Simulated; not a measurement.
C₂H₅O (SMILES [CH2-]CO), charge -1, singlet, at the geometry of the source list (a gas-phase anion, which may not be bound at this level); the program with PBE0/6-31G.

Input for the program:
Input:
```yaml
crystal:
  periodic: [false, false, false]
  atoms:
    - {symbol: C, position_ang: [1.12145800, -0.48206800, 0.00000000]}
    - {symbol: C, position_ang: [-0.04672300, 0.47777600, 0.00000000]}
    - {symbol: O, position_ang: [-1.23680600, -0.30935500, 0.00000000]}
    - {symbol: H, position_ang: [-1.99334600, 0.29984000, 0.00000000]}
    - {symbol: H, position_ang: [-0.00416600, 1.12582200, 0.88693300]}
    - {symbol: H, position_ang: [-0.00416600, 1.12582200, -0.88693300]}
    - {symbol: H, position_ang: [1.08187600, -1.11892000, 0.88588100]}
    - {symbol: H, position_ang: [1.08187600, -1.11892000, -0.88588100]}
basis:
  gaussian:
    orbitals: 6-31G
hamiltonian:
  xc: pbe0
total_charge: -1
```

It wrote (shortened):

```
Functional definition: PBE0
489 factors; integrals over basis functions are off by at most 2.2e-4 eV
mean field evaluation 1: about -4190.2765 eV, gradient 3.1e1 eV
mean field evaluation 2: about -4171.5496 eV, gradient 7.2e1 eV
mean field evaluation 4: about -4193.0701 eV, gradient 6.2e0 eV
mean field evaluation 8: about -4193.1417 eV, gradient 1.1e-1 eV
mean field evaluation 16: about -4193.1417 eV, gradient 9.1e-6 eV
mean field -4193.14172905 eV, -154.0951163290 hartree, gradient 9.1e-6 eV, S^2 0.000000; 0 other end points of the search recorded, 0 dependent functions left out
reference -4193.14174494 eV, -154.0951169131 hartree; 13, 13 occupied and 24, 24 virtual orbitals, 489 factors
Total energy: -4193.14174494 eV, -154.0951169131 hartree
```
